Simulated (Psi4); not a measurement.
# wB97X-V/def2-TZVP run of CH2N2 (methanediimine)

What is the energy change on altering one bond length of CH2N2 (methanediimine) at wB97X-V/def2-TZVP? The job is set up through a Python script.

Program for the calculation: Psi4 1.11.

## (1) The structure to begin with

The species is CH2N2 (5 atoms), meant as a singlet with charge 0. As SMILES, `N=C=N`. The coordinates come from a PBE0-D4/def2-TZVP relaxation.

Bond lengths: N1–C2 1.217 Å, C2–N3 1.217 Å, N1–H4 1.010 Å, N3–H5 1.010 Å. Angles: N1–C2–N3 171.2°, C2–N1–H4 119.5°, C2–N3–H5 119.5°.

## (2) The energy at wB97X-V/def2-TZVP

Input file calc.py:

```python
import psi4

psi4.set_memory('2200 MB')
psi4.set_num_threads(1)
psi4.set_output_file('psi4.out', False)

mol = psi4.geometry("""
0 1
N     -2.31115395    -0.37246502    -0.06612152
C     -0.01528788    -0.26384356    -0.14297668
N      2.26260688    -0.46464586    -0.38733716
H     -3.34092240     1.17644900    -0.49537281
H      3.40477625    -0.07547566     1.09180817
units bohr
symmetry c1
""")

psi4.set_options({
    'basis': 'def2-TZVP',
    'puream': True,
    'e_convergence': 1e-09,
    'd_convergence': 1e-08,
    'scf_type': 'pk',
    'dft_radial_points': 99,
    'dft_spherical_points': 590,
})

e = psi4.energy("WB97X-V")
print('E =', round(e, 9))
```

Command:

```sh
python calc.py
```

psi4.out:

```text
[...]
  Running in c1 symmetry.
[...]
  Nuclear repulsion =   60.379960346699470
[...]
  Multiplicity = 1
[...]
  Nalpha       = 11
  Nbeta        = 11
[...]
    Number of basis functions: 105
[...]
   @RKS iter   1:  -148.62645245200170   -5.55473e-01   6.24766e-03 DIIS/ADIIS
[...]
   @RKS iter  12:  -148.79305452236011   -3.26850e-12   2.93402e-09 DIIS
[...]
    Orbital Energies [Eh]
    ---------------------
    Doubly Occupied:
       1A    -14.419585     2A    -14.419545     3A    -10.377041
       4A     -1.101435     5A     -1.031978     6A     -0.714600
       7A     -0.665708     8A     -0.534962     9A     -0.526541
      10A     -0.391645    11A     -0.390924
[...]
  @RKS Final Energy:  -148.79305452236011
   => Energetics <=
    Nuclear Repulsion Energy =             60.3799603466994697
    One-Electron Energy =                -319.8918807484575382
    Two-Electron Energy =                 124.5722508418695185
    DFT Exchange-Correlation Energy =     -13.9431780855632663
    Empirical Dispersion Energy =           0.0000000000000000
    VV10 Nonlocal Energy =                  0.0897931230916701
    Total Energy =                       -148.7930545223601371
[...]
 Multipole Moments:
 ------------------------------------------------------------------------------------
     Multipole            Electronic (a.u.)      Nuclear  (a.u.)        Total (a.u.)
 ------------------------------------------------------------------------------------
 L = 1.  Multiply by 2.5417464519 to convert [e a0] to [Debye]
 Dipole X            :         -0.0081727            0.0505563            0.0423836
 Dipole Y            :         -0.1394655            0.8717852            0.7323196
 Dipole Z            :         -0.0756225            0.4722775            0.3966549
 Magnitude           :                                                    0.8339206
[...]
```

On the terminal:

```text
E = -148.793054522
```

Wall time 41 s (1 thread of Intel Xeon 6975P-C (Granite Rapids), shared host); peak memory 0.93 GiB.

## (3) The distorted shape at the same level

Input file run.py:

```python
import psi4

psi4.set_memory('2200 MB')
psi4.set_num_threads(1)
psi4.set_output_file('output.dat', False)

m = psi4.geometry("""
N     -0.787089    -0.852786     0.146720
C      0.427831    -0.795306     0.106050
N      1.633241    -0.901566    -0.023260
H     -1.767940     0.622550    -0.262140
H      2.237651    -0.695626     0.759470
units angstrom
symmetry c1
no_reorient
no_com
""")

psi4.set_options({
    'reference': 'rks',
    'puream': True,
    'e_convergence': 1e-09,
    'd_convergence': 1e-08,
    'scf_type': 'pk',
    'dft_radial_points': 99,
    'dft_spherical_points': 590,
})

energy_value, wavefunction = psi4.energy("wb97x-v/def2-TZVP", molecule=m, return_wfn=True)
print('E =', round(energy_value, 9))
```

Command:

```sh
python run.py
```

output.dat:

```text
[...]
  Running in c1 symmetry.
[...]
  Nuclear repulsion =   58.078420079110721
[...]
  Multiplicity = 1
[...]
  Nalpha       = 11
  Nbeta        = 11
[...]
    Number of basis functions: 105
[...]
   @RKS iter   1:  -148.38056774950041   -5.99118e-01   6.77363e-03 DIIS/ADIIS
[...]
   @RKS iter  14:  -148.64952502294656   -6.42331e-12   3.87506e-09 DIIS
[...]
    Orbital Energies [Eh]
    ---------------------
    Doubly Occupied:
       1A    -14.449744     2A    -14.431957     3A    -10.368334
       4A     -1.098243     5A     -1.016662     6A     -0.698930
       7A     -0.551817     8A     -0.533222     9A     -0.520062
      10A     -0.388916    11A     -0.375856
[...]
  @RKS Final Energy:  -148.64952502294656
   => Energetics <=
    Nuclear Repulsion Energy =             58.0784200791107210
    One-Electron Energy =                -315.3676612458802992
    Two-Electron Energy =                 122.3566252606892419
    DFT Exchange-Correlation Energy =     -13.8065993553778075
    Empirical Dispersion Energy =           0.0000000000000000
    VV10 Nonlocal Energy =                  0.0896902385115688
    Total Energy =                       -148.6495250229465626
[...]
 Multipole Moments:
 ------------------------------------------------------------------------------------
     Multipole            Electronic (a.u.)      Nuclear  (a.u.)        Total (a.u.)
 ------------------------------------------------------------------------------------
 L = 1.  Multiply by 2.5417464519 to convert [e a0] to [Debye]
 Dipole X            :        -16.7893906           16.9314944            0.1421038
 Dipole Y            :         33.1669922          -32.3622704            0.8047217
 Dipole Z            :         -3.4048646            3.7753893            0.3705247
 Magnitude           :                                                    0.8972509
[...]
```

Standard output:

```text
E = -148.649525023
```

Wall time 47 s (1 thread of Intel Xeon 6975P-C (Granite Rapids), shared host); peak memory 0.94 GiB.

## (4) Outcome

Level: wB97X-V/def2-TZVP.

| quantity | value |
| --- | --- |
| first shape: total energy | -148.79305 Eh |
| first shape: dipole moment | 2.12 D |
| first shape: HOMO energy | -10.64 eV |
| first shape: LUMO energy | 2.77 eV |
| first shape: HOMO–LUMO gap | 13.40 eV |
| distorted shape: total energy | -148.64953 Eh |
| distorted shape: dipole moment | 2.28 D |
| distorted shape: HOMO energy | -10.23 eV |
| distorted shape: LUMO energy | -1.85 eV |
| distorted shape: HOMO–LUMO gap | 8.38 eV |
| energy change with the N1–H4 bond stretched from 1.010 to 1.818 Å | 3.906 eV |

With the N1–H4 bond stretched from 1.010 to 1.818 Å the energy rises by 3.91 eV (90 kcal/mol). The first shape isn't relaxed at this level, so the change isn't measured from a minimum. A restricted reference can't describe the breaking bond well at this length.
